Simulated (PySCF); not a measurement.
Compound: C5H7O (doublet state).
Structure used (GFN2-xTB), in Å, numbered top down from 1:
```
atom  x, y, z in Å
C1     1.8869    0.5287    0.3314
C2     1.1781   -0.6630   -0.2337
C3    -0.0555    0.1596    0.0931
C4    -1.3349    0.3181   -0.6577
C5    -1.3366   -0.2407    0.7423
O6     0.7234    1.2646    0.5275
H7     2.7854    1.0308    0.0262
H8     1.2849   -1.5963    0.3220
H9     1.3334   -0.8623   -1.2979
H10   -1.5221   -0.3514   -1.4834
H11   -1.7081    1.3200   -0.7997
H12   -1.7142    0.3870    1.5338
H13   -1.5251   -1.2946    0.8783
```

The species is `[CH]1CC2(CC2)O1` [radical].

Theory: PySCF, UKS B3LYP, pcH-1 on C H O, non-relativistic, mean-field spin-orbit, GIAO. Isolated species at its GFN2-xTB geometry, gas phase. The geometry wasn't refined by DFT: couplings that depend on bond lengths, twists or pyramidal angles can differ widely from those at the functional's own minimum. Stability of the SCF solution: not tested.

Principal values of hyperfine tensors in MHz (contact and dipolar terms together), for some of the nuclei:

```tsv
atom	isotope	A1	A2	A3
C1	13C	128.35	129.69	347.68
H9	1H	74.74	76.28	85.99
O6	17O	-102.00	6.26	9.12
C2	13C	-19.37	-16.93	-12.16
C4	13C	8.64	8.81	12.93
H7	1H	-39.91	-9.25	28.82
H11	1H	-3.07	-2.55	2.03
H13	1H	-0.64	-0.57	3.07
```

Q: Give the isotropic coupling of each nucleus in MHz and in mT (g = 2.0034), and the anisotropic part.

A: a_iso = (A1 + A2 + A3)/3, Ti = Ai − a_iso; 1 mT corresponds to 28.041 MHz.

| atom | a_iso (MHz) | a_iso (mT) | T1 | T2 | T3 |
| --- | --- | --- | --- | --- | --- |
| C1 | 201.91 | 7.200 | -73.56 | -72.22 | 145.77 |
| H9 | 79.01 | 2.818 | -4.26 | -2.72 | 6.98 |
| O6 | -28.87 | -1.030 | -73.13 | 35.14 | 38.00 |
| C2 | -16.15 | -0.576 | -3.22 | -0.78 | 4.00 |
| C4 | 10.13 | 0.361 | -1.49 | -1.31 | 2.80 |
| H7 | -6.78 | -0.242 | -33.13 | -2.47 | 35.60 |
| H11 | -1.20 | -0.043 | -1.87 | -1.35 | 3.23 |
| H13 | 0.62 | 0.022 | -1.26 | -1.19 | 2.44 |

Q: What spin density at the nucleus of O6 lies behind its contact coupling (g_N = -0.75752)?

A: a_FC = (2μ0/3) gₑ μB g_N μN ρ(0)/(2S·h) = 800.24 MHz × g_N × ρ(0)/(2S), with ρ in bohr⁻³. With a_FC = -28.87 MHz and 2S = 1, ρ(0) = 0.04763 bohr⁻³. The nuclear moment is negative, so coupling and spin density have opposite signs.

Q: H8 (1H, g_N = 5.58569) isn't in the table. Its spin density at the nucleus is 0.01643 bohr⁻³. What is its contact coupling?

A: By the same relation, a_FC = 73.5 MHz. Its full tensor has the principal values 68.19, 68.96, 83.21 MHz.

Q: Which nucleus of the table has the largest anisotropic coupling, and what is its form?

A: C1: -73.6, -72.2, 145.8 MHz, axial, in the ratio −1:−1:+2, the form that spin in one p orbital centred on that nucleus gives.

Q: In a single crystal, with the field along each principal axis of the tensor of C1 in turn, what first-order splitting does this nucleus give (isotropic g, quadrupole terms neglected)?

A: 2 lines (I = 1/2), spaced by |A_i|/(g × 13.996): 4.58, 4.62, 12.40 mT along the axes of A1, A2 and A3.

Run time: the PySCF run behind this (13 atoms in its input) took 37 s of wall time on one thread of Arm Neoverse V1, with a peak memory of 0.8 GiB. The host was shared with other jobs.
